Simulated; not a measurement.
**Counterpoise correction, worked out**

The pair of CH2O (SMILES C=O, atoms 1–4) and CH3Cl (SMILES CCl, atoms 5–9), both closed shells, in one local arrangement (a lower one may exist), relaxed at PBE0-D4/def2-TZVP:

C1  (0.036, -0.070, -1.944)
O2  (-1.000, -0.532, -1.557)
H3  (0.936, -0.695, -2.099)
H4  (0.148, 1.007, -2.177)
C5  (-0.149, 0.003, 1.620)
Cl6  (1.322, 0.651, 0.862)
H7  (-0.616, 0.800, 2.193)
H8  (0.137, -0.819, 2.271)
H9  (-0.814, -0.344, 0.832)
(Å)

Computed with an electronic-structure code (basis: def2-TZVPPD); correlated methods freeze the cores.

MP2 total energies in eV:

| system | geometry | basis functions | energy |
| --- | --- | --- | --- |
| pair | pair | all | -16703.32657 |
| CH2O | as in the pair | all (partner as ghosts) | -3110.63091 |
| CH3Cl | as in the pair | all (partner as ghosts) | -13592.56560 |
| CH2O | as in the pair | its own | -3110.61992 |
| CH3Cl | as in the pair | its own | -13592.55145 |
| CH2O | free (PBE0-D4 minimum) | its own | -3110.61565 |
| CH3Cl | free (PBE0-D4 minimum) | its own | -13592.55179 |

Problem. Work out the interaction energy with and without the counterpoise correction, the superposition error, and the binding energy from the relaxed fragments.

Solution. Without correction: -16703.32657 − (-3110.61992) − (-13592.55145) = -0.15520 eV.
With correction (each fragment in the whole basis): -16703.32657 − (-3110.63091) − (-13592.56560) = -0.13006 eV = -3.00 kcal/mol.
The superposition error is the difference, 0.02514 eV, 16 % of the uncorrected value: each fragment borrows its partner's functions.
Deformation from the free shapes: -0.00427 eV for CH2O and 0.00034 eV for CH3Cl (a small negative value is possible, since the free shapes are minima of another method).
Binding energy from relaxed fragments: -0.13006 + (-0.00427) + 0.00034 = -0.13399 eV = -3.09 kcal/mol (electronic, without zero-point energy; negative means bound). For comparison, the corrected interaction energy by CCSD(T) at an estimated basis limit (MP2 extrapolated from triple and quadruple zeta, plus CCSD(T) − MP2 in triple zeta) is -0.142 eV.

No T1 diagnostic of these runs exceeds 0.016.

For scale, one of the runs: CCSD(T)/def2-TZVPPD, 250 basis functions (an equivalent command: `dft run in.yaml --threads 4`). Hardware: 4 CPU threads, shared host. Wall time 31 s; peak host memory 6 GiB.
